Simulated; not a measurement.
Stretching the C1–H3 bond in C2H4 (SMILES C=C) (multiplicity 1 held, fragments rigid). Energies count from the point at 1.083 Å.
Geometry at that point (charge 0, multiplicity 1):
```xyz
6

C     -0.662    -0.005    -0.018
C      0.662     0.005     0.018
H     -1.239     0.912    -0.008
H     -1.224    -0.930    -0.061
H      1.239    -0.912     0.008
H      1.224     0.930     0.061
```

R- and RO- levels are restricted; in cc, def2 and unpolarised 6-31G sets they are followed outwards from rest. Active spaces are followed from a long bond inwards. Levels need not reach the same state.

Correlated levels freeze the cores.

Run with Gaussian orbitals.

R-PBE/cc-pVTZ gives 142.87 kcal/mol for the energy at R = 3.467 Å.

**Question.** How do the other levels lie against it? Give each less PBE: R-r2SCAN/cc-pVTZ, R-wB97X-V/cc-pVTZ, R-MP2/cc-pVTZ, R-CCSD(T)/cc-pVTZ, SC-NEVPT2 on CASSCF(2,2)/cc-pVTZ, FIC-MRCISD+Q on CASSCF(2,2)/cc-pVTZ.

**Answer.** R-r2SCAN/cc-pVTZ 8.87; R-wB97X-V/cc-pVTZ 34.23; R-MP2/cc-pVTZ 10.38; R-CCSD(T)/cc-pVTZ -35.59; SC-NEVPT2 on CASSCF(2,2)/cc-pVTZ -25.68; FIC-MRCISD+Q on CASSCF(2,2)/cc-pVTZ -24.69 kcal/mol. 3 of 6 lie above PBE; the widest gap is to R-CCSD(T)/cc-pVTZ. At so long a bond restricted CCSD(T) breaks down and turns over, here falling below both multireference levels: its value is a failure of the method, not the bond's true energy.

Doubts at one or more of the structures used: a restricted determinant that unrestricted orbitals would lower (R-PBE/cc-pVTZ, R-r2SCAN/cc-pVTZ, R-wB97X-V/cc-pVTZ, R-MP2/cc-pVTZ, R-CCSD(T)/cc-pVTZ); other coupled-cluster roots lie near (R-CCSD(T)/cc-pVTZ); T1 above 0.05 (R-CCSD(T)/cc-pVTZ).
